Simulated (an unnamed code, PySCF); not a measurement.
Molecule: C$_{4}$H$_{2}$, net charge 0, singlet state. 
Geometry from a B3LYP-D3(BJ)/def2-TZVP (unnamed code) optimisation:
SMILES: C#CC#C
```xyz
6

C      0.0000     0.0000    -1.8866
C      0.0000     0.0000    -0.6818
C      0.0000     0.0000     0.6818
C      0.0000     0.0000     1.8866
H      0.0000     0.0000    -2.9488
H      0.0000     0.0000     2.9488
```
Unstable Hartree-Fock reference: C#CC#C.

Property: enthalpy of formation at 298 K (from the atomisation energy, B3LYP-D3(BJ)/def2-TZVP harmonic zero-point and thermal terms from PySCF, and the atoms' enthalpies of formation in the G2/97 table; no spin-orbit terms, and no core term in the frozen-core levels), in kJ/mol. Correlated levels leave the core frozen unless marked. Open shells are spin-unrestricted. No spin-orbit coupling. Non-relativistic. The coupled-cluster limit lacks core correlation, which all-electron functionals hold. CBS(X,Y): correlation extrapolated as X^-3; Hartree-Fock from the larger set. The bracket is a focal-point correction in the basis named.

```tsv
level	program	enthalpy of formation at 298 K (kJ/mol)
HF/aug-cc-pVDZ	unnamed code	1373.3
revPBE-D3(BJ)/def2-TZVPD	unnamed code + dftd3	426.7
revPBE-D4/def2-TZVPD	unnamed code + dftd4	420.7
M06-L-D4/def2-TZVPD	PySCF + dftd4	416.0
r2SCAN/def2-TZVPD	unnamed code	453.0
TPSSh/def2-TZVPD	PySCF	481.1
r2SCAN0/def2-TZVPD	unnamed code	529.4
CAM-B3LYP-D4/def2-TZVPD	unnamed code + dftd4	467.1
LC-wPBE/def2-TZVPD	unnamed code	480.6
B2GP-PLYP-D3(BJ)/def2-TZVPD	unnamed code + dftd3	478.5
B2GP-PLYP-D4/def2-TZVPD	unnamed code + dftd4	480.7
B2PLYP-D3(BJ)/def2-TZVPD	unnamed code + dftd3	465.2
B2PLYP/def2-TZVPD	unnamed code	472.5
MP2/6-31G*	unnamed code	586.0
MP2/cc-pVDZ	unnamed code	612.3
MP2/cc-pVTZ	unnamed code	441.3
RI-MP2/cc-pVTZ	unnamed code	441.7
RI-MP2/CBS(cc-pVTZ,cc-pVQZ)	unnamed code	359.5
CCSD/aug-cc-pVDZ	unnamed code	787.2
CCSD/aug-cc-pVTZ	unnamed code	620.2
RI-MP2/CBS(aug-cc-pVTZ,aug-cc-pVQZ)+[CCSD(T)-MP2]/aug-cc-pVTZ	unnamed code	477.3
```
